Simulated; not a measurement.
The input, for the program:

```yaml
crystal:
  periodic: [false, false, false]
  atoms:
    - {symbol: Ga, position_ang: [-0.021608, 0.025748, 1.541770]}
    - {symbol: C, position_ang: [-0.022441, -0.903501, 0.009681]}
    - {symbol: Ge, position_ang: [0.025523, 0.114640, -1.521365]}
    - {symbol: H, position_ang: [-0.077254, 0.723279, 2.876020]}
basis:
  gaussian: {orbitals: STO-3G}
magnetization: {spin_polarized: true, initial_magnetization: 0}
hamiltonian: {xc: {name: PBE}}
correlation: {method: bccd_t, electrons: valence}
```

```sh
$ dft run in.yaml --threads 1 --pin off --events-out ev --progress --plain --max-ram 2393MiB
```

Output:

```
437 factors; integrals over basis functions are off by at most 4.4e-5 eV
mean field evaluation 1: about -107493.4231 eV, gradient 2.0e2 eV
mean field evaluation 2: about -107493.4148 eV, gradient 2.0e2 eV
mean field evaluation 4: about -108483.9731 eV, gradient 8.2e1 eV
mean field evaluation 8: about -108634.9660 eV, gradient 3.9e1 eV
mean field evaluation 16: about -108646.4114 eV, gradient 2.3e-1 eV
mean field evaluation 32: about -108646.4124 eV, gradient 2.8e-1 eV
mean field evaluation 64: about -108638.0560 eV, gradient 3.4e1 eV
mean field evaluation 96: about -108646.4181 eV, gradient 1.6e-1 eV
mean field evaluation 128: about -108621.3789 eV, gradient 4.6e1 eV
mean field evaluation 160: about -108644.6093 eV, gradient 6.8e0 eV
...
cycle  10  -10.55048635 eV  change   -2.2e-3 eV  update   2.1e-3
cycle  11  -10.54855676 eV  change    1.9e-3 eV  update   1.3e-3
cycle  12  -10.54969055 eV  change   -1.1e-3 eV  update   7.9e-4
cycle  13  -10.54931981 eV  change    3.7e-4 eV  update   4.5e-4
cycle  14  -10.54897093 eV  change    3.5e-4 eV  update   3.2e-4
cycle  15  -10.54941187 eV  change   -4.4e-4 eV  update   2.2e-4
cycle  16  -10.54928132 eV  change    1.3e-4 eV  update   1.5e-4
cycle  17  -10.54938642 eV  change   -1.1e-4 eV  update   9.5e-5
cycle  18  -10.54938583 eV  change    5.8e-7 eV  update   4.9e-5
cycle  19  -10.54937408 eV  change    1.2e-5 eV  update   3.6e-5
perturbative correction -0.61605912 eV, -0.0226397551 hartree
Total energy: -108593.90582931 eV, -3990.7524316340 hartree
```

Ran on 1 thread of Arm Neoverse N1, shared host: 33 s wall, 0.1 GiB peak host memory.
